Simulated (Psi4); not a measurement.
# SiH2Cl2 (SiCl2H2): PBE/aug-cc-pVDZ, part 2 of 2

Psi4 1.11.

### 3 The distorted shape

Contents of calc.py:

```python
import psi4

psi4.set_memory(1600000000)
psi4.set_num_threads(1)
psi4.core.set_output_file('run.log', False)

molecule = psi4.geometry("""
Si    -0.116660     0.006415    -0.682868
Cl    -0.106910    -0.020950     1.929170
Cl     1.773810     0.021055    -1.364408
H     -0.783310     1.218215    -1.133798
H     -0.775920    -1.199465    -1.159168
symmetry c1
""")

options = {'basis': 'aug-cc-pVDZ', 'reference': 'rks', 'puream': True, 'e_convergence': 1e-09, 'd_convergence': 1e-08, 'scf_type': 'pk', 'dft_radial_points': 99, 'dft_spherical_points': 590}
psi4.set_options(options)

result, w = psi4.energy("PBE", return_wfn=True)
psi4.oeprop(w, "WIBERG_LOWDIN_INDICES", "MULLIKEN_CHARGES", "LOWDIN_CHARGES")
print('E =', round(result, 9))
```

Run with:

```bash
$ python calc.py
```

run.log:

```text
=> Loading Basis Set <=

    Name: AUG-CC-PVDZ
    Role: ORBITAL
    Keyword: BASIS

         ---------------------------------------------------------
                                   SCF
                              RKS Reference
                        1 Threads,   1525 MiB Core
         ---------------------------------------------------------

  ==> Geometry <==

    Molecular point group: c1
    Full point group: C1

    Geometry (in Angstrom), charge = 0, multiplicity = 1:

       Center              X                  Y                   Z               Mass
    ------------   -----------------  -----------------  -----------------  -----------------
         SI          -0.651576545926     0.004393186105    -0.666192602007    27.976926534650
         CL          -0.641826545926    -0.022971813895     1.945845397993    34.968852682000
         CL           1.238893454074     0.019033186105    -1.347732602007    34.968852682000
         H           -1.318226545926     1.216193186105    -1.117122602007     1.007825032230
         H           -1.310836545926    -1.201486813895    -1.142492602007     1.007825032230

  Running in c1 symmetry.

  Rotational constants: A =      0.39820  B =      0.06536  C =      0.05727 [cm^-1]
  Rotational constants: A =  11937.86520  B =   1959.31497  C =   1716.76261 [MHz]
  Nuclear repulsion =  173.293743332235294

  Charge       = 0
  Multiplicity = 1
  Electrons    = 50
  Nalpha       = 25
  Nbeta        = 25

  ==> Algorithm <==

  SCF Algorithm Type is PK.
  DIIS enabled.
  MOM disabled.
  Fractional occupation disabled.
  Guess Type is SAD.
  Energy threshold   = 1.00e-09
  Density threshold  = 1.00e-08
  Integral threshold = 1.00e-12

  ==> Primary Basis <==

  Basis Set: AUG-CC-PVDZ
    Blend: AUG-CC-PVDZ
    Number of shells: 43
    Number of basis functions: 99
    Number of Cartesian functions: 105
    Spherical Harmonics?: true
    Max angular momentum: 2

  ==> DFT Potential <==

   => LibXC <=

    Version 7.1.2

   => Composite Functional: PBE <=

    PBE GGA Exchange-Correlation Functional

    Deriv               =              1
    GGA                 =           TRUE
    Meta                =          FALSE

    Exchange Hybrid     =          FALSE
    MP2 Hybrid          =          FALSE

   => Exchange Functionals <=

    1.0000     XC_GGA_X_PBE

   => Correlation Functionals <=

    1.0000     XC_GGA_C_PBE

   => LibXC Density Thresholds  <==

    XC_GGA_C_PBE:  1.00E-12
    XC_GGA_X_PBE:  1.00E-15

   => Molecular Quadrature <=

    Radial Scheme          =       TREUTLER
    Pruning Scheme         =           NONE
    Nuclear Scheme         =       TREUTLER

    Blocking Scheme        =         OCTREE
    BS radius alpha        =              1
    Pruning alpha          =              1
    Radial Points          =             99
    Spherical Points       =            590
    Total Points           =         283104
    Total Blocks           =           2155
    Max Points             =            256
    Max Functions          =             99
    Weights Tolerance      =       1.00E-15

  ==> Integral Setup <==

  Using in-core PK algorithm.
   Calculation information:
      Number of atoms:                   5
      Number of AO shells:              43
      Number of primitives:            173
      Number of atomic orbitals:       105
      Number of basis functions:        99

      Integral cutoff                 1.00e-12
      Number of threads:                 1

  Performing in-core PK
  Using 24507450 doubles for integral storage.
  We computed 441095 shell quartets total.
  Whereas there are 447931 unique shell quartets.

  ==> DiskJK: Disk-Based J/K Matrices <==

    J tasked:                  Yes
    K tasked:                   No
    wK tasked:                  No
    Memory [MiB]:              732
    Schwarz Cutoff:          1E-12

  Cached 50.0% of DFT collocation blocks in 0.369 [GiB].

  Minimum eigenvalue in the overlap matrix is 5.4593762187E-04.
  Reciprocal condition number of the overlap matrix is 7.6962551455E-05.
    Using symmetric orthogonalization.

  ==> Pre-Iterations <==

  SCF Guess: Superposition of Atomic Densities via on-the-fly atomic UHF (no occupation information).

   -------------------------
    Irrep   Nso     Nmo
   -------------------------
     A         99      99
   -------------------------
    Total      99      99
   -------------------------

  ==> Iterations <==

                        Total Energy        Delta E     RMS |[F,P]|

   @RKS iter SAD: -1210.33462456614211   -1.21033e+03   0.00000e+00
   @RKS iter   1: -1210.54951883794047   -2.14894e-01   3.26821e-03 DIIS/ADIIS
   @RKS iter   2: -1210.52989895409792    1.96199e-02   3.74340e-03 DIIS/ADIIS
   @RKS iter   3: -1210.60684119311168   -7.69422e-02   1.26526e-03 DIIS/ADIIS
   @RKS iter   4: -1210.61923725733072   -1.23961e-02   3.66549e-04 DIIS/ADIIS
   @RKS iter   5: -1210.62013012234343   -8.92865e-04   8.18510e-05 DIIS
   @RKS iter   6: -1210.62016427981439   -3.41575e-05   3.50612e-05 DIIS
   @RKS iter   7: -1210.62017300846219   -8.72865e-06   4.55031e-06 DIIS
   @RKS iter   8: -1210.62017316142624   -1.52964e-07   1.39044e-06 DIIS
   @RKS iter   9: -1210.62017317343816   -1.20119e-08   1.83917e-07 DIIS
   @RKS iter  10: -1210.62017317368191   -2.43745e-10   4.05387e-08 DIIS
   @RKS iter  11: -1210.62017317369578   -1.38698e-11   8.34089e-09 DIIS
  Energy and wave function converged.

  ==> Post-Iterations <==

   Electrons on quadrature grid:
      Ntotal   =   49.9999998538 ; deviation = -1.462e-07

    Orbital Energies [Eh]
    ---------------------

    Doubly Occupied:

       1A   -100.717213     2A   -100.663325     3A    -65.541303
       4A     -9.218601     5A     -9.158513     6A     -7.040511
       7A     -7.033750     8A     -7.032590     9A     -6.982491
      10A     -6.973200    11A     -6.973049    12A     -5.163811
      13A     -3.578229    14A     -3.575859    15A     -3.572247
      16A     -0.802814    17A     -0.703169    18A     -0.526957
      19A     -0.396463    20A     -0.386664    21A     -0.353386
      22A     -0.315362    23A     -0.305740    24A     -0.260419
      25A     -0.259561

    Virtual:

      26A     -0.131339    27A     -0.054066    28A     -0.026863
      29A     -0.000173    30A      0.008771    31A      0.017878
      32A      0.020618    33A      0.033240    34A      0.056956
      35A      0.062445    36A      0.071937    37A      0.079306
      38A      0.083438    39A      0.094602    40A      0.096143
      41A      0.110674    42A      0.123969    43A      0.135288
      44A      0.158355    45A      0.176818    46A      0.187477
      47A      0.189669    48A      0.213818    49A      0.228857
      50A      0.259405    51A      0.287805    52A      0.287881
      53A      0.300348    54A      0.310126    55A      0.335527
      56A      0.357752    57A      0.370995    58A      0.393655
      59A      0.394402    60A      0.409067    61A      0.411017
      62A      0.418386    63A      0.449049    64A      0.466037
      65A      0.486366    66A      0.500252    67A      0.521140
      68A      0.543838    69A      0.565476    70A      0.581804
      71A      0.641588    72A      0.708758    73A      0.721930
      74A      0.727241    75A      0.765269    76A      0.803420
      77A      0.808329    78A      0.848363    79A      0.908566
      80A      0.977238    81A      1.038585    82A      1.099047
      83A      1.100804    84A      1.109027    85A      1.147292
      86A      1.150241    87A      1.160287    88A      1.184636
      89A      1.224311    90A      1.233713    91A      1.249044
      92A      1.310930    93A      1.435865    94A      1.501832
      95A      1.595823    96A      1.637829    97A      1.725831
      98A      1.843187    99A      1.962397

    Final Occupation by Irrep:
              A
    DOCC [    25 ]
    NA   [    25 ]
    NB   [    25 ]

  @RKS Final Energy: -1210.62017317369578

   => Energetics <=

    Nuclear Repulsion Energy =            173.2937433322352945
    One-Electron Energy =               -2017.8822499701238939
    Two-Electron Energy =                 711.5235720100730532
    DFT Exchange-Correlation Energy =     -77.5552385458801439
    Empirical Dispersion Energy =           0.0000000000000000
    VV10 Nonlocal Energy =                  0.0000000000000000
    Total Energy =                      -1210.6201731736957754

Computation Completed

Properties will be evaluated at   0.000000,   0.000000,   0.000000 [a0]

Properties computed using the SCF density matrix

 Multipole Moments:

 ------------------------------------------------------------------------------------
     Multipole            Electronic (a.u.)      Nuclear  (a.u.)        Total (a.u.)
 ------------------------------------------------------------------------------------

 L = 1.  Multiply by 2.5417464519 to convert [e a0] to [Debye]
 Dipole X            :          2.7925248           -3.0254464           -0.2329216
 Dipole Y            :         -0.0050782            0.0174881            0.0124099
 Dipole Z            :          1.3726202           -2.6803764           -1.3077562
 Magnitude           :                                                    1.3283948

 ------------------------------------------------------------------------------------

	total time  =         77 seconds =       1.28 minutes

Properties will be evaluated at   0.000000,   0.000000,   0.000000 [a0]
OEProp: No title given, name of density matrix used for the following properties is 'SCF density'
  Mulliken Charges: (a.u.)
   Center  Symbol    Alpha    Beta     Spin     Total
       1    SI     7.00906  7.00906  0.00000 -0.01811
       2    CL     8.71780  8.71780  0.00000 -0.43559
       3    CL     8.61186  8.61186  0.00000 -0.22371
       4     H     0.33069  0.33069  0.00000  0.33862
       5     H     0.33060  0.33060  0.00000  0.33880

   Total alpha = 25.00000, Total beta = 25.00000, Total charge = -0.00000

  Lowdin Charges: (a.u.)
   Center  Symbol    Alpha    Beta     Spin     Total
       1    SI     6.84641  6.84641  0.00000  0.30718
       2    CL     8.58619  8.58619  0.00000 -0.17238
       3    CL     8.41973  8.41973  0.00000  0.16054
       4     H     0.57383  0.57383  0.00000 -0.14766
       5     H     0.57385  0.57385  0.00000 -0.14769

  Total alpha = 25.00000, Total beta = 25.00000, Total charge = -0.00000

  Wiberg Bond Indices using Orthogonal Lowdin Orbitals:

  Irrep: 1 Size: 5 x 5

                 1                   2                   3                   4                   5

    1     0.00000000000000     1.23722681521222     2.03628160989294     1.00834408361134     1.00849330554160
    2     1.23722681521222     0.00000000000000     0.13156580991097     0.08629371909937     0.08634144318326
    3     2.03628160989294     0.13156580991097     0.00000000000000     0.15405820155231     0.15383803637092
    4     1.00834408361134     0.08629371909937     0.15405820155231     0.00000000000000     0.13812795348078
    5     1.00849330554160     0.08634144318326     0.15383803637092     0.13812795348078     0.00000000000000

  Atomic Valences:

 #  #
 Irrep: 1
      1:    5.290345814258103
      2:    1.541427787405818
      3:    2.475743657727135
      4:    1.386823957743796
      5:    1.386800738576561
```

Standard output:

```text
E = -1210.620173174
```

It took 80 s on 1 thread of Intel Xeon at 2.50GHz (Skylake/Cascade Lake), shared host; peak memory 0.86 GiB.

### 4 Results

What follows sums up all 2 parts.

At PBE/aug-cc-pVDZ:

| quantity | value |
| --- | --- |
| first shape: total energy | -1210.65783 Eh |
| first shape: dipole moment | 1.11 D |
| first shape: HOMO energy | -7.74 eV |
| first shape: LUMO energy | -0.94 eV |
| first shape: HOMO–LUMO gap | 6.80 eV |
| distorted shape: total energy | -1210.62017 Eh |
| distorted shape: dipole moment | 3.38 D |
| distorted shape: HOMO energy | -7.06 eV |
| distorted shape: LUMO energy | -3.57 eV |
| distorted shape: HOMO–LUMO gap | 3.49 eV |
| energy change with the Si1–Cl2 bond stretched from 2.009 to 2.612 Å | 1.025 eV |

With the Si1–Cl2 bond stretched from 2.009 to 2.612 Å the energy rises by 1.02 eV (99 kJ/mol). The first shape isn't relaxed at this level, so the change isn't measured from a minimum. Mulliken charges (first shape) run from -0.27 on Cl3 to +0.32 on H5; in a basis this large or diffuse they mean little. Mulliken charges (distorted shape) run from -0.44 on Cl2 to +0.34 on H5; in a basis this large or diffuse they mean little.
